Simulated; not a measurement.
The same path of CH6Si + H (9 atoms, charge 0, multiplicity 2) was run 3 times with different band settings. Lost on the way: H1–C2. Made: H1–H4.

The calculation used UKS r2SCAN-D4/def2-SVP.

Relaxed end points:

```xyz
9
Properties=species:S:1:pos:R:3
H -0.871 -0.398 0.921
C -0.366 -0.729 -0.002
Si 0.739 0.633 -0.678
H -1.729 0.091 2.857
H -1.142 -1.010 -0.730
H 0.218 -1.631 0.239
H -0.065 1.849 -1.013
H 1.778 1.018 0.326
H 1.437 0.178 -1.920
```

```xyz
9
Properties=species:S:1:pos:R:3
H -1.245 0.087 1.928
C -0.150 -1.048 -0.513
Si 0.735 0.567 -0.706
H -1.474 0.463 2.547
H -1.138 -1.238 -0.949
H 0.296 -1.909 0.000
H -0.245 1.688 -0.837
H 1.627 0.820 0.466
H 1.593 0.570 -1.936
```

Common settings: movable images 9; spring 5.0 eV/Å²; force threshold 0.05 eV/Å; iteration limit 60; end points relaxed.

| run | climbing image | optimiser | start path |
| --- | --- | --- | --- |
| 1 | yes | quadratic models (default) | through a guess of the saddle point |
| 2 | from the first iteration | fire | through a guess of the saddle point |
| 3 | yes | quadratic models (default) | straight line |

(1) What does each run give, and how far can it be trusted?

## Answers

(1) Run 1: converged after 10 iterations, highest image 0.265 eV above the first end. A vibrational analysis at the climbing image gives one clearly imaginary mode, 1024i cm⁻¹: a first-order saddle point.
Run 2: converged after 35 iterations, highest image 0.269 eV above the first end. The order of the stationary point at the top wasn't checked.
Run 3: converged after 13 iterations, highest image 0.264 eV above the first end. Another band between the same ends (9 images) ends at a top of the same energy, where a vibrational analysis finds 1 clearly imaginary mode.

Wall time of the runs: r2SCAN-D4/def2-SVP relaxation (2 runs, 9 atoms), 13 to 30 s each; r2SCAN-D4/def2-SVP vibrational analysis, 60 s; r2SCAN-D4/def2-SVP path search (3 runs, 9 atoms), 3.2 to 9.4 min each. They ran on 2 threads of Intel Xeon Platinum 8259CL (Skylake/Cascade Lake). Launch command: `dft run input.yaml --threads 2 --pin off --max-ram 3072MiB --backend cpu --events-out ev --progress --plain --runs-dir out`. The times give a sense of scale, and aren't a controlled comparison. The hosts were shared with other jobs. The program was a development build.
